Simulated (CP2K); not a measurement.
# CF4 (tetrafluoromethane) at PBE/aug-cc-pVDZ

Aim: the energy change on altering one bond length of CF4 (tetrafluoromethane) at PBE/aug-cc-pVDZ, from 2 runs. 

The calculation is run with CP2K 2026.2.

2 further runs of the same task are left out: 1 that didn't finish, 1 set aside as unsound or not needed.

**1. The molecule**

CF4: 5 atoms, total charge 0, spin state singlet. As SMILES, `FC(F)(F)F`. Geometry: relaxed at PBE0-D4/def2-TZVP.

Bond lengths: F1–C2 1.318 Å, C2–F3 1.318 Å, C2–F4 1.318 Å, C2–F5 1.318 Å. Angles: F1–C2–F3 109.5°, F1–C2–F4 109.5°, F1–C2–F5 109.5°, F3–C2–F4 109.5°, F3–C2–F5 109.5°, F4–C2–F5 109.5°.

**2. A single-point energy at PBE/aug-cc-pVDZ**

Input file mol.inp:

```
&GLOBAL
 PROJECT_NAME mol
 RUN_TYPE ENERGY
 PRINT_LEVEL MEDIUM
&END GLOBAL

&FORCE_EVAL
 METHOD QS
 &DFT
  BASIS_SET_FILE_NAME ./aug_cc_pvdz.basis
  POTENTIAL_FILE_NAME POTENTIAL
  CHARGE 0
  MULTIPLICITY 1
  &QS
   METHOD GAPW
   EPS_DEFAULT 1.0E-10
  &END QS
  &MGRID
   CUTOFF 280
   REL_CUTOFF 50
   NGRIDS 4
  &END MGRID
  &POISSON
   PERIODIC NONE
   POISSON_SOLVER MULTIPOLE
  &END POISSON
  &SCF
   SCF_GUESS ATOMIC
   EPS_SCF 1.0E-07
   MAX_SCF 40
   &OT ON
    MINIMIZER CG
    PRECONDITIONER FULL_SINGLE_INVERSE
   &END OT
   &OUTER_SCF
    EPS_SCF 1.0E-07
    MAX_SCF 10
   &END OUTER_SCF
  &END SCF
  &XC
   &XC_FUNCTIONAL
    &GGA_X_PBE
    &END GGA_X_PBE
    &GGA_C_PBE
    &END GGA_C_PBE
   &END XC_FUNCTIONAL
  &END XC
  &PRINT
   &MOMENTS
    PERIODIC F
    REFERENCE COM
    MAX_MOMENT 1
   &END MOMENTS
   &MO_CUBES
    NLUMO 3
    NHOMO -1
    WRITE_CUBE F
   &END MO_CUBES
   &LOWDIN ON
   &END LOWDIN
   &HIRSHFELD OFF
   &END HIRSHFELD
  &END PRINT
 &END DFT
 &SUBSYS
  &CELL
   ABC [angstrom] 10.6 10.6 10.6
   PERIODIC NONE
  &END CELL
  &COORD
   F     -0.850100     0.025300     0.989500
   C      0.010000    -0.014700    -0.008300
   F      1.157500    -0.501300     0.420100
   F     -0.464000    -0.786000    -0.966200
   F      0.196600     1.203000    -0.476700
  &END COORD
  &TOPOLOGY
   &CENTER_COORDINATES
   &END CENTER_COORDINATES
  &END TOPOLOGY
  &KIND F
   BASIS_SET aug-cc-pVDZ
   POTENTIAL ALL
   LEBEDEV_GRID 194
   RADIAL_GRID 100
  &END KIND
  &KIND C
   BASIS_SET aug-cc-pVDZ
   POTENTIAL ALL
   LEBEDEV_GRID 194
   RADIAL_GRID 100
  &END KIND
 &END SUBSYS
&END FORCE_EVAL
```

The run is started by

```bash
OMP_NUM_THREADS=1 cp2k.psmp -i mol.inp > mol.out 2>&1
```

Log:

```text
CP2K| version string:                                       CP2K version 2026.2
[...]
 GLOBAL| Method name                                                        CP2K
[...]
 GLOBAL| Run type                                                         ENERGY
[...]
 DFT| Spin restricted Kohn-Sham (RKS) calculation                            RKS
 DFT| Multiplicity                                                             1
[...]
 DFT| Charge                                                                   0
[...]
 FUNCTIONAL| GGA_X_PBE:
[...]
 FUNCTIONAL| GGA_C_PBE:
[...]
 QS| Method:                                                                GAPW
[...]
 QS| Density cutoff [a.u.]:                                                140.0
[...]
 QS| Relative density cutoff [a.u.]:                                        25.0
[...]
                             - Atoms:                                          5
[...]
                             - Spherical basis functions:                    115
[...]
 Number of electrons:                                                         42
[...]
     1 OT CG       0.80E-01    1.1     0.49003946      -427.6336451835 -4.28E+02
[...]
    31 OT CG       0.10E-01    1.1     0.00000008      -437.1351846505 -6.82E-13
  *** SCF run converged in    31 steps ***
[...]
  Overlap energy of the core charge distribution:               0.00000012510634
  Self energy of the core charge distribution:               -447.36630535824401
  Core Hamiltonian energy:                                    -26.18384716648693
  Hartree energy:                                              57.08712508186532
  Exchange-correlation energy:                                -15.72616107693128
[...]
                     Mulliken Population Analysis
 #  Atom  Element  Kind  Atomic population                           Net charge
       1     F        1          9.331104                             -0.331104
       2     C        2          4.675492                              1.324508
       3     F        1          9.331131                             -0.331131
       4     F        1          9.331187                             -0.331187
       5     F        1          9.331085                             -0.331085
 # Total charge                             42.000000                  0.000000
[...]
  Dipole moment [Debye]
    X=  0.2322242E-03 Y=  0.7770236E-03 Z=  0.2986745E-03  Total=      0.0008642
[...]
 HOMO - LUMO gap [eV] :   10.290166
 ENERGY| Total FORCE_EVAL ( QS ) energy [hartree]           -437.135184650496171
[...]
```

It took 2 min on 1 thread of Arm Neoverse V1, shared host; peak memory 0.61 GiB.

**3. The distorted shape, same level**

Input file qs.inp:

```
&GLOBAL
 PROJECT qs
 RUN_TYPE ENERGY
 PRINT_LEVEL MEDIUM
&END

&FORCE_EVAL
 METHOD Quickstep
 &DFT
  BASIS_SET_FILE_NAME ./aug_cc_pvdz.basis
  POTENTIAL_FILE_NAME POTENTIAL
  CHARGE 0
  MULTIPLICITY 1
  &QS
   METHOD GAPW
   EPS_DEFAULT 1.0E-10
  &END
  &MGRID
   CUTOFF 280
   REL_CUTOFF 50
   NGRIDS 4
  &END
  &POISSON
   PERIODIC NONE
   POISSON_SOLVER MULTIPOLE
  &END
  &SCF
   SCF_GUESS ATOMIC
   EPS_SCF 1.0E-07
   MAX_SCF 150
   ADDED_MOS 5
   &DIAGONALIZATION
    ALGORITHM STANDARD
   &END
   &MIXING
    METHOD DIRECT_P_MIXING
    ALPHA 0.4
   &END
  &END
  &XC
   &XC_FUNCTIONAL
    &GGA_X_PBE
    &END
    &GGA_C_PBE
    &END
   &END
  &END
  &PRINT
   &MOMENTS
    PERIODIC F
    REFERENCE COM
    MAX_MOMENT 1
   &END
   &MO ON
    ENERGIES T
    OCCUPATION_NUMBERS T
    NDIGITS 6
    &EACH
     QS_SCF 0
    &END
    ADD_LAST NUMERIC
   &END
   &LOWDIN ON
   &END
   &HIRSHFELD OFF
   &END
   &MO_MOLDEN ON
    NDIGITS 8
   &END
  &END
 &END
 &SUBSYS
  &CELL
   ABC [angstrom] 10.6 10.8 10.8
   PERIODIC NONE
  &END
  &COORD
   F     -0.707905     0.256682     1.276860
   C      0.152195     0.216682     0.279060
   F      1.299695    -0.269918     0.707460
   F     -0.464000    -0.786000    -0.966200
   F      0.338795     1.434382    -0.189340
  &END
  &TOPOLOGY
   &CENTER_COORDINATES
   &END
  &END
  &KIND F
   BASIS_SET aug-cc-pVDZ
   POTENTIAL ALL
   LEBEDEV_GRID 194
   RADIAL_GRID 100
  &END
  &KIND C
   BASIS_SET aug-cc-pVDZ
   POTENTIAL ALL
   LEBEDEV_GRID 194
   RADIAL_GRID 100
  &END
 &END
&END
```

The run is started by

```bash
OMP_NUM_THREADS=1 cp2k.psmp qs.inp > qs.out
```

Log:

```text
CP2K| version string:                                       CP2K version 2026.2
[...]
 GLOBAL| Method name                                                        CP2K
[...]
 GLOBAL| Run type                                                         ENERGY
[...]
 DFT| Spin restricted Kohn-Sham (RKS) calculation                            RKS
 DFT| Multiplicity                                                             1
[...]
 DFT| Charge                                                                   0
[...]
 FUNCTIONAL| GGA_X_PBE:
[...]
 FUNCTIONAL| GGA_C_PBE:
[...]
 QS| Method:                                                                GAPW
[...]
 QS| Density cutoff [a.u.]:                                                140.0
[...]
 QS| Relative density cutoff [a.u.]:                                        25.0
[...]
                             - Atoms:                                          5
[...]
                             - Spherical basis functions:                    115
[...]
 Number of electrons:                                                         42
[...]
     1 P_Mix/Diag. 0.40E+00    1.3     0.90400159      -437.7126694994 -4.38E+02
[...]
    16 DIIS/Diag.  0.48E-07    1.3     0.00000007      -437.0940082803  0.00E+00
  *** SCF run converged in    16 steps ***
[...]
  Overlap energy of the core charge distribution:               0.00000009386502
  Self energy of the core charge distribution:               -447.36630535824401
  Core Hamiltonian energy:                                    -26.78478564542925
  Hartree energy:                                              57.59955185749885
  Exchange-correlation energy:                                -15.61670898887837
[...]
                     Mulliken Population Analysis
 #  Atom  Element  Kind  Atomic population                           Net charge
       1     F        1          9.273205                             -0.273205
       2     C        2          4.739593                              1.260407
       3     F        1          9.273255                             -0.273255
       4     F        1          9.440787                             -0.440787
       5     F        1          9.273160                             -0.273160
 # Total charge                             42.000000                  0.000000
[...]
  Dipole moment [Debye]
    X=  0.6282694E+00 Y=  0.1021825E+01 Z=  0.1268803E+01  Total=      1.7460553
 ENERGY| Total FORCE_EVAL ( QS ) energy [hartree]           -437.094008280256787
[...]
```

Wall time 22 s (1 thread of Arm Neoverse V1, shared host); peak memory 0.71 GiB.

**4. What came out**

Level: PBE/aug-cc-pVDZ.

```
                                                         quantity          value
                                        first shape: total energy  -437.13518 Eh
                                       first shape: dipole moment         0.00 D
                                         first shape: HOMO energy      -10.37 eV
                                         first shape: LUMO energy       -0.08 eV
                                       first shape: HOMO–LUMO gap       10.29 eV
                                    distorted shape: total energy  -437.09401 Eh
                                   distorted shape: dipole moment         1.75 D
                                     distorted shape: HOMO energy       -9.27 eV
                                     distorted shape: LUMO energy       -3.16 eV
                                   distorted shape: HOMO–LUMO gap        6.11 eV
energy change with the C2–F4 bond stretched from 1.318 to 1.713 Å       1.120 eV
```

What this shows: With the C2–F4 bond stretched from 1.318 to 1.713 Å the energy rises by 1.12 eV (26 kcal/mol). The first shape isn't relaxed at this level, so the change isn't measured from a minimum.
